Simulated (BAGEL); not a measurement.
# BH3SO (SMILES OBS) at HF/STO-3G (density fitting with qzvpp-jkfit)

Aim: the energy change on altering one bond length of BH3SO at HF/STO-3G (density fitting with qzvpp-jkfit), from 2 runs. 

The results are computed with BAGEL 1.2.2.

## (1) The system as given

The species is BH3SO (6 atoms), meant as a singlet with charge 0. SMILES: `OBS`. The shape is that of a PBE0-D4/def2-TZVP optimisation. This is one conformer, not always the lowest.

Bond lengths: O1–B2 1.351 Å, B2–S3 1.813 Å, O1–H4 0.961 Å, B2–H5 1.193 Å, S3–H6 1.340 Å. Angles: O1–B2–S3 121.4°, O1–B2–H5 118.0°, S3–B2–H5 120.6°, B2–O1–H4 115.3°, B2–S3–H6 96.0°.

## (2) A single-point energy at HF/STO-3G (density fitting with qzvpp-jkfit)

hf.json reads:

```json
{ "bagel": [

{
  "title": "molecule",
  "basis": "sto-3g",
  "df_basis": "qzvpp-jkfit",
  "angstrom": "true",
  "geometry": [
    { "atom": "O", "xyz": [      -1.104400,      -0.090400,      -1.001800 ] },
    { "atom": "B", "xyz": [       0.054600,       0.169700,      -0.358100 ] },
    { "atom": "S", "xyz": [       0.336900,      -0.392500,       1.342100 ] },
    { "atom": "H", "xyz": [      -1.753100,      -0.587100,      -0.495400 ] },
    { "atom": "H", "xyz": [       0.894300,       0.783600,      -0.941900 ] },
    { "atom": "H", "xyz": [       1.571700,       0.116600,       1.455100 ] }
  ]
},

{
  "title": "hf"
},

{
  "title": "print",
  "file": "orbitals.molden",
  "orbitals": "true"
}

]}
```

On the command line:

```sh
$ BAGEL_NUM_THREADS=1 BAGEL hf.json > hf.out
```

The log of the run:

```text
* using 1 threads per process

  ===============================================================
  ===============================================================

  *** Geometry ***

  { "atom" : "O", "xyz" : [     -2.087014,     -0.170831,     -1.893128 ] },
  { "atom" : "B", "xyz" : [      0.103179,      0.320687,     -0.676711 ] },
  { "atom" : "S", "xyz" : [      0.636649,     -0.741718,      2.536201 ] },
  { "atom" : "H", "xyz" : [     -3.312879,     -1.109458,     -0.936170 ] },
  { "atom" : "H", "xyz" : [      1.689982,      1.480789,     -1.779933 ] },
  { "atom" : "H", "xyz" : [      2.970083,      0.220342,      2.749740 ] },

  Number of auxiliary basis functions:      334

  Since a DF basis is specified, we compute 2- and 3-index integrals:
    o Being stored without compression. Storage requirement is 0.001 GB

  Number of basis functions:       22
  Number of electrons      :       32

    * METHOD: MOLECULE                             0.07

  *** RHF ***

  === Nuclear Repulsion ===
    88.7688684799

      * DIIS with orbital gradients will be used.

  === RHF iteration (sto-3g) ===
      0       -493.13899798          0.01956422           0.01
      1       -493.19672548          0.00630721           0.01
      2       -493.20211769          0.00120101           0.01
      3       -493.20244300          0.00016466           0.01
      4       -493.20245108          0.00005399           0.01
      5       -493.20245226          0.00001515           0.01
      6       -493.20245237          0.00000270           0.01
      7       -493.20245237          0.00000047           0.01
      8       -493.20245237          0.00000017           0.01
      9       -493.20245237          0.00000006           0.01
     10       -493.20245237          0.00000001           0.01
     11       -493.20245237          0.00000000           0.01
    * SCF iteration converged.

    * Permanent dipole moment:
           (    0.082366,     0.132187,    -0.235090) a.u.

    * METHOD: HF                                   0.12

    * METHOD: PRINT                                0.00

  ===============================================================
```

Run time: 0.36 s. Hardware: 1 thread of Arm Neoverse V1, shared host.

## (3) The distorted shape, same level

input.json reads:

```json
{ "bagel" : [

{
  "title" : "molecule",
  "basis" : "sto-3g",
  "df_basis" : "qzvpp-jkfit",
  "angstrom" : true,
  "geometry" : [
    { "atom" : "O", "xyz" : [   -1.524241,   -0.397344,   -0.709906 ] },
    { "atom" : "B", "xyz" : [   -0.365241,   -0.137244,   -0.066206 ] },
    { "atom" : "S", "xyz" : [   -0.082941,   -0.699444,    1.633994 ] },
    { "atom" : "H", "xyz" : [   -2.172941,   -0.894044,   -0.203506 ] },
    { "atom" : "H", "xyz" : [    0.894300,    0.783600,   -0.941900 ] },
    { "atom" : "H", "xyz" : [    1.151859,   -0.190344,    1.746994 ] }
  ]
},
{ "title" : "hf" },
{ "title" : "print", "file" : "orbitals.molden", "orbitals" : true }

]}
```

On the command line:

```sh
$ BAGEL_NUM_THREADS=1 BAGEL input.json > input.out
```

The log of the run:

```text
* using 1 threads per process

  ===============================================================
  ===============================================================

  *** Geometry ***

  { "atom" : "O", "xyz" : [     -2.880398,     -0.750871,     -1.341528 ] },
  { "atom" : "B", "xyz" : [     -0.690205,     -0.259354,     -0.125111 ] },
  { "atom" : "S", "xyz" : [     -0.156736,     -1.321758,      3.087801 ] },
  { "atom" : "H", "xyz" : [     -4.106263,     -1.689498,     -0.384571 ] },
  { "atom" : "H", "xyz" : [      1.689982,      1.480789,     -1.779933 ] },
  { "atom" : "H", "xyz" : [      2.176698,     -0.359698,      3.301340 ] },

  Number of auxiliary basis functions:      334

  Since a DF basis is specified, we compute 2- and 3-index integrals:
    o Being stored without compression. Storage requirement is 0.001 GB

  Number of basis functions:       22
  Number of electrons      :       32

    * METHOD: MOLECULE                             0.07

  *** RHF ***

  === Nuclear Repulsion ===
    87.0935330164

      * DIIS with orbital gradients will be used.

  === RHF iteration (sto-3g) ===
      0       -493.00308633          0.02138881           0.01
      1       -493.07075419          0.00791809           0.01
      2       -493.07903636          0.00154689           0.01
      3       -493.07956530          0.00014399           0.01
      4       -493.07957099          0.00003878           0.01
      5       -493.07957141          0.00000948           0.01
      6       -493.07957144          0.00000290           0.01
      7       -493.07957145          0.00000067           0.01
      8       -493.07957145          0.00000022           0.01
      9       -493.07957145          0.00000006           0.01
     10       -493.07957145          0.00000001           0.01
     11       -493.07957145          0.00000000           0.01
    * SCF iteration converged.

    * Permanent dipole moment:
           (    0.234089,     0.264814,    -0.394109) a.u.

    * METHOD: HF                                   0.12

    * METHOD: PRINT                                0.00

  ===============================================================
```

Run time: 0.34 s. Hardware: 1 thread of Arm Neoverse V1, shared host.

## (4) What came out

At HF/STO-3G (density fitting with qzvpp-jkfit):

| quantity | value |
| --- | --- |
| first shape: total energy | -493.20245 Eh |
| first shape: dipole moment | 0.72 D |
| first shape: HOMO energy | -7.64 eV |
| first shape: LUMO energy | 8.60 eV |
| first shape: HOMO–LUMO gap | 16.24 eV |
| distorted shape: total energy | -493.07957 Eh |
| distorted shape: dipole moment | 1.35 D |
| distorted shape: HOMO energy | -7.88 eV |
| distorted shape: LUMO energy | 8.52 eV |
| distorted shape: HOMO–LUMO gap | 16.40 eV |
| energy change with the B2–H5 bond stretched from 1.193 to 1.789 Å | 3.344 eV |

With the B2–H5 bond stretched from 1.193 to 1.789 Å the energy rises by 3.34 eV (77 kcal/mol). The first shape isn't relaxed at this level, so the change isn't measured from a minimum. The minimal basis adds a large error of its own.
